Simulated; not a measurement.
Relaxing Nb₃Pd

These are results of DFT PBE, scalar-relativistic, plane waves, PAW, not measurements. Cutoff 420 eV, Γ-centred k mesh, Gaussian smearing, no spin polarisation in the final step.

Nb₃Pd was placed on the sites of a reported Cu3Pd cell (P4/mmm, No. 123), with Nb in place of Cu, at a guessed volume.

```yaml
crystal:
  lattice:
    - [4.09302, 0.00000, 0.00000]
    - [0.00000, 4.09302, 0.00000]
    - [0.00000, 0.00000, 4.05095]
  atoms:
    - { symbol: Nb, position: [0.00000, 0.50000, 0.50000] }
    - { symbol: Nb, position: [0.50000, 0.00000, 0.50000] }
    - { symbol: Nb, position: [0.50000, 0.50000, 0.00000] }
    - { symbol: Pd, position: [0.00000, 0.00000, 0.00000] }
```

Cell and atoms relax at zero pressure; the relaxation can't lower the symmetry of the start. After a coarse first stage the cell is made exact in the group found at 0.06 Å.

The zero of energy is the elements' standard structures at the same level; no fitted shifts are applied.

**Question.** Which crystal results?

**Answer.** It keeps P4/mmm (No. 123), but not the shape of the type it started on. Conventional cell: a = 4.559 Å, c = 3.340 Å. Nb on Wyckoff site e (2 atoms of the primitive cell) is coordinated by 4 Nb at 2.83 Å, 4 Pd at 2.83 Å and 6 Nb at 3.22–3.34 Å; Nb on Wyckoff site c (1 atom of the primitive cell) has 8 Nb at 2.83 Å, 4 Pd at 3.22 Å and 2 Nb at 3.34 Å; Pd is coordinated by 8 Nb at 2.83 Å, 4 Nb at 3.22 Å and 2 Pd at 3.34 Å.

```xyz
4
Lattice="4.5590 0.0000 0.0000 0.0000 4.5590 0.0000 0.0000 0.0000 3.3397" Properties=species:S:1:pos:R:3 pbc="T T T"
Nb    0.0000    2.2795    1.6698
Nb    2.2795    0.0000    1.6698
Nb    2.2795    2.2795    0.0000
Pd    0.0000    0.0000    0.0000
```

**Question.** What are its volume, energy, density and gap?

**Answer.** The volume per atom is 17.35 Å³, the density is 9.21 g/cm³ and the energy over the elements is -0.10 eV/atom. The gap on the 10×10×14 mesh is 0 eV (a metal).

The final run used a 10×10×14 mesh on its 4-atom cell and 0.10 eV smearing. The k mesh leaves about 4 meV/atom of noise in metals. A structure relaxed within its symmetry needn't be a true minimum.

Cost: 4 runs of about 0.99 core-minutes in all, on Intel Xeon 6975P-C (Granite Rapids) (shared hosts).